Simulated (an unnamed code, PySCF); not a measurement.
Reaction (SMILES): C1CN1 + 3 [H][H] (H2) → 2 C (CH4) + N (NH3)
Geometries: B3LYP-D3(BJ)/def2-TZVP minima from the unnamed code.

Property: energy of full hydrogenation (enthalpy at 298 K, with B3LYP-D3(BJ) rigid-rotor harmonic-oscillator terms from PySCF), in kcal/mol. Valence correlation only, unless marked. Spin-orbit coupling is left out. Non-relativistic. CBS(X,Y): correlation extrapolated as X^-3; Hartree-Fock from the larger set. [CCSD(T)-MP2]/basis is that difference in the basis named.

From measured enthalpies of formation at 298 K: -76.7 kcal/mol (C1CN1 30.2, G2/97 table; [H][H] (H2) 0.0, ATcT 1.112; C (CH4) -17.8, ATcT 1.112; N (NH3) -10.9, ATcT 1.112). It holds spin-orbit effects, which the calculations lack, and core correlation, which the frozen-core levels lack. This is an older compilation, not checked against later work.

| level | program | energy of full hydrogenation (kcal/mol) | error against measurement |
|---|---|---|---|
| revPBE-D3(BJ)/def2-TZVPD | unnamed code + dftd3 | -70.6 | 6.1 |
| PW6B95-D4/def2-TZVPD | PySCF + dftd4 | -74.0 | 2.7 |
| LC-wPBE/def2-TZVPD | unnamed code | -77.1 | -0.4 |
| MP2/STO-3G | unnamed code | -65.5 | 11.2 |
| MP2/6-31G | unnamed code | -81.0 | -4.3 |
| MP2/aug-cc-pVDZ | unnamed code | -77.6 | -0.9 |
| RI-MP2/CBS(cc-pVTZ,cc-pVQZ)+[CCSD(T)-MP2]/cc-pVTZ | unnamed code | -77.1 | -0.4 |
